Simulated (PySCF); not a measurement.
Gas-phase reaction: 2 CH2OH + CH3COOH = C4H10 (n-butane) + 4 O

Method: PySCF energies plus ideal-gas RRHO corrections (1 bar). 'Table' is the NASA 1993 thermochemical table (part measured, part estimated). † marks an energy on the PBE0/def2-TZVP geometry and frequencies; other levels use their own. CCSD(T) freezes the core. 6-31G* has spherical d functions here. Open shells (unrestricted): CH2OH (multiplicity 2), O (multiplicity 3); the rest are closed-shell singlets. Spin-orbit splitting is ignored; it lowers the true energy and changes the entropy of O. B3LYP is the form with VWN-RPA correlation. For this reaction the table lies outside the span of B3LYP, M06-2X, MP2, r2SCAN, ωB97M-V, ωB97X-V in their largest bases here; which side is off was not settled. CCSD(T) isn't extrapolated to the basis-set limit. The table's entry may be an old estimate for CH2OH (not checked at source).

```tsv
level	ΔH°(298 K), kJ
table	1321.0
B3LYP/6-31G*	1266.3
CCSD(T)/def2-SVP†	(withheld)
M06-2X/def2-TZVP†	1340.2
PBE/def2-TZVP†	(withheld)
r2SCAN/def2-TZVP†	1370.2
LDA/def2-TZVP†	(withheld)
```

Task: Fill in the missing entries.

Result: 
- CCSD(T)/def2-SVP†, ΔH°(298 K), kJ: 1166.3
- PBE/def2-TZVP†, ΔH°(298 K), kJ: 1474.2
- LDA/def2-TZVP†, ΔH°(298 K), kJ: 1786.0
